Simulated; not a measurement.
**Smallest direct gap on the k points sampled of tetradymite Bi2Se3 at several levels of theory**

No measured value is used here.

```
level (code)          value (eV)
--------------------  ----------
LDA                0.09
PBE                0.21
r²SCAN+SOC         0.21
HSE06+SOC          0.15
PBE0               1.17
r²SCAN0            1.36
G0W0@PBEsol        0.75
```

Computed values are for a static lattice. Spin–orbit coupling is included only where a level's name says +SOC; with heavier elements it mostly lowers gaps and can invert bands.  G0W0@PBEsol: filled d or f shells below the valence bands can shift G0W0 gaps through exchange with them, which wasn't tested here. G0W0@PBEsol: a quasiparticle level at a band edge is in doubt, and 0.41 eV of the gap comes from extrapolation to the complete basis, uncertain by about 0.09 eV. Values are at the measured cell. Cutoffs differ between the levels, and so do k meshes: 10×10×10 for LDA, PBE and r²SCAN+SOC, 6×6×6 for the hybrids and G0W0. Where spin–orbit coupling inverts the bands, the smallest direct gap can lie between the sampled points, so the two +SOC values don't rank their functionals. The program's density-functional and Hartree–Fock values are scalar-relativistic unless marked +SOC, with PAW data made under PBE.

The program is a quantum-chemistry and plane-wave code.
